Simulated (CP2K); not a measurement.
# H3NO (SMILES NO) at PM6

What is the vertical singlet–triplet gap of H3NO at PM6? 

The calculation is run with CP2K 2026.2.

3 further runs of the same task are left out: 3 set aside as unsound or not needed.

## (1) The system as given

The species is H3NO (5 atoms), meant as a singlet with charge 0. As SMILES, `NO`. The shape is that of a PBE0-D4/def2-TZVP optimisation. This is one conformer, not always the lowest.

Bond lengths: N1–O2 1.422 Å, N1–H3 1.016 Å, N1–H4 1.016 Å, O2–H5 0.960 Å. Angles: N1–O2–H5 102.8°, O2–N1–H3 104.5°, O2–N1–H4 104.5°, H3–N1–H4 106.0°.

## (2) The energy at PM6

mol.inp reads:

```
&force_eval
   method Quickstep
   &dft
      ! Quickstep
      &qs
         method PM6
         eps_default 1.0E-10
         &se
            &coulomb
               cutoff [angstrom] 50
               rc_range [angstrom] 0
            &end
            &exchange
               cutoff [angstrom] 50
               rc_range [angstrom] 0
            &end
         &end
      &end
      ! isolated system
      &poisson
         periodic NONE
         poisson_solver ANALYTIC
      &end
      ! SCF settings
      &scf
         scf_guess ATOMIC
         eps_scf 1.0E-06
         max_scf 150
         &diagonalization
            algorithm STANDARD
         &end
         &mixing
            method DIRECT_P_MIXING
            alpha 0.4
         &end
      &end
      ! extra output
      &print
         &moments
            periodic F
            reference COM
            max_moment 1
         &end
         &mo ON
            energies T
            occupation_numbers T
            ndigits 6
            &each
               qs_scf 0
            &end
            add_last NUMERIC
         &end
         &hirshfeld OFF
         &end
      &end
   &end
   &subsys
      ! vacuum box
      &cell
         abc 10.2 10.2 9
         periodic NONE
      &end
      &coord
         N     -0.165120    -0.361290    -0.321170
         O      0.364460     0.666040     0.508060
         H     -0.162690    -1.190020     0.266770
         H     -1.141650    -0.109840    -0.446210
         H      1.105010     0.995100    -0.007440
      &end
      &topology
         &center_coordinates
         &end
      &end
   &end
&end

&global
   project_name mol
   run_type ENERGY
   print_level MEDIUM
&end
```

Launch:

```sh
$ OMP_NUM_THREADS=1 cp2k.psmp -i mol.inp -o mol.out
```

What it wrote:

```text
CP2K| version string:                                       CP2K version 2026.2
[...]
 GLOBAL| Method name                                                        CP2K
[...]
 GLOBAL| Run type                                                         ENERGY
[...]
                             - Atoms:                                          5
[...]
                             - Spherical basis functions:                     11
[...]
 Number of electrons:                                                         14
[...]
     1 P_Mix/Diag. 0.40E+00    0.0     0.86622237       -15.5072923437 -1.55E+01
[...]
    15 DIIS/Diag.  0.22E-06    0.0     0.00000056       -18.7734405754 -4.17E-11
  *** SCF run converged in    15 steps ***
  Core-core repulsion energy [eV]:                            540.57975056704231
  Core Hamiltonian energy [eV]:                              -849.18722947551282
  Two-electron integral energy [eV]:                         -404.48763779190233
  Electronic energy [eV]:                                   -1051.43104837146416
  Total energy [eV]:                                         -510.85129780442173
  Atomic reference energy [eV]:                               510.08047151079705
  Heat of formation [kcal/mol]:                               -17.77567802258034
[...]
 SE_DIPOLE| Moment [Debye]          0.62841594       0.54160703      -0.04688326
 SE_DIPOLE| Derivative [a.u.]       0.00000000       0.00000000       0.00000000
 ENERGY| Total FORCE_EVAL ( QS ) energy [hartree]            -18.773440575361899
[...]
```

Run time: 0.22 s. Hardware: 1 thread of Arm Neoverse V2, shared host.

## (3) The triplet, same level

job.inp reads:

```
&GLOBAL
 PROJECT job
 RUN_TYPE ENERGY
 PRINT_LEVEL MEDIUM
&END

&FORCE_EVAL
 METHOD QUICKSTEP
 &DFT
  MULTIPLICITY 3
  LSD T
  &QS
   METHOD PM6
   EPS_DEFAULT 1.0E-10
   &SE
    &COULOMB
     CUTOFF [angstrom] 50
     RC_RANGE [angstrom] 0
    &END
    &EXCHANGE
     CUTOFF [angstrom] 50
     RC_RANGE [angstrom] 0
    &END
   &END
  &END
  &POISSON
   PERIODIC NONE
   POISSON_SOLVER ANALYTIC
  &END
  &SCF
   SCF_GUESS ATOMIC
   EPS_SCF 1.0E-06
   MAX_SCF 150
   &DIAGONALIZATION
    ALGORITHM STANDARD
   &END
   &MIXING
    METHOD DIRECT_P_MIXING
    ALPHA 0.4
   &END
  &END
  &PRINT
   &MOMENTS
    PERIODIC F
    REFERENCE COM
    MAX_MOMENT 1
   &END
   &MO ON
    ENERGIES T
    OCCUPATION_NUMBERS T
    NDIGITS 6
    &EACH
     QS_SCF 0
    &END
    ADD_LAST NUMERIC
   &END
   &HIRSHFELD OFF
   &END
  &END
 &END
 &SUBSYS
  &CELL
   ABC 10.2 10.2 9
   PERIODIC NONE
  &END
  &COORD
   N     -0.165120    -0.361290    -0.321170
   O      0.364460     0.666040     0.508060
   H     -0.162690    -1.190020     0.266770
   H     -1.141650    -0.109840    -0.446210
   H      1.105010     0.995100    -0.007440
  &END
  &TOPOLOGY
   &CENTER_COORDINATES
   &END
  &END
 &END
&END
```

Launch:

```sh
$ OMP_NUM_THREADS=1 cp2k.psmp -i job.inp -o job.out
```

What it wrote:

```text
CP2K| version string:                                       CP2K version 2026.2
[...]
 GLOBAL| Method name                                                        CP2K
[...]
 GLOBAL| Run type                                                         ENERGY
[...]
                             - Atoms:                                          5
[...]
                             - Spherical basis functions:                     11
[...]
 Number of electrons:                                                          8
[...]
     1 P_Mix/Diag. 0.40E+00    0.0     0.44640683       -15.5072923437 -1.55E+01
[...]
    20 DIIS/Diag.  0.20E-06    0.0     0.00000047       -18.6632479733 -2.35E-11
  *** SCF run converged in    20 steps ***
  Core-core repulsion energy [eV]:                            540.57975056704231
  Core Hamiltonian energy [eV]:                              -848.48904630345021
  Two-electron integral energy [eV]:                         -399.88701775255504
  Electronic energy [eV]:                                   -1048.43255517972784
  Total energy [eV]:                                         -507.85280461268547
  Atomic reference energy [eV]:                               510.08047151079705
  Heat of formation [kcal/mol]:                                51.37122312757322
[...]
 SE_DIPOLE| Moment [Debye]          0.88331723       1.99163564       1.79601791
 SE_DIPOLE| Derivative [a.u.]       0.00000000       0.00000000       0.00000000
 ENERGY| Total FORCE_EVAL ( QS ) energy [hartree]            -18.663247973341264
[...]
```

It took 0.22 s on 1 thread of Arm Neoverse V2, shared host.

## (4) Outcome

At PM6:

| quantity | value |
| --- | --- |
| singlet: total energy | -18.77344 Eh |
| singlet: dipole moment | 0.83 D |
| singlet: HOMO energy | -10.48 eV |
| singlet: heat of formation | -17.8 kcal/mol |
| triplet: total energy | -18.66325 Eh |
| triplet: dipole moment | 2.82 D |
| triplet: HOMO energy (highest over α and β) | -7.50 eV |
| triplet: heat of formation | 51.4 kcal/mol |
| vertical energy of the triplet above the singlet | 2.998 eV |

At this shape the triplet lies 3.00 eV (69 kcal/mol) above the singlet.
